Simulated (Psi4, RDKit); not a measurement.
Internal rotation in SMILES C=CCC. Scanned: dihedral C1–C2–C3–C4; all other coordinates were relaxed at GFN2-xTB. Points at φ and −φ are mirror images. Heavy atoms are numbered in the order of the SMILES C=CCC, hydrogens after them in the order of the atoms that carry them; the mirror image has the same energies with the sign of each dihedral reversed.

- PBE-D3(BJ)/def2-TZVP // GFN2-xTB (Psi4)
- MMFF94 // GFN2-xTB (RDKit)
- MP2/cc-pVTZ = DF-MP2 (frozen core)/cc-pVTZ // GFN2-xTB in Psi4

Energies in kJ/mol, each method relative to its own lowest point.

```tsv
φ / °	PBE-D3(BJ)/def2-TZVP	MMFF94	MP2/cc-pVTZ
-165	7.1	8.2	7.9
-150	3.9	4.8	4.4
-135	1.3	1.4	1.4
-120	0.3	0.0	0.0
-105	1.3	1.1	0.8
-90	4.1	4.1	3.4
-75	7.5	7.2	6.9
-60	9.6	8.8	9.3
-45	8.7	7.8	8.8
-30	5.3	5.2	5.6
-15	1.6	2.6	2.0
0	0.0	1.5	0.6
15	1.6	2.6	2.0
30	5.3	5.2	5.6
45	8.7	7.8	8.8
60	9.6	8.8	9.3
75	7.5	7.2	6.9
90	4.1	4.1	3.4
105	1.3	1.1	0.8
120	0.3	0.0	0.0
135	1.3	1.4	1.4
150	3.9	4.8	4.4
165	7.1	8.2	7.9
180	8.6	9.7	9.5
```
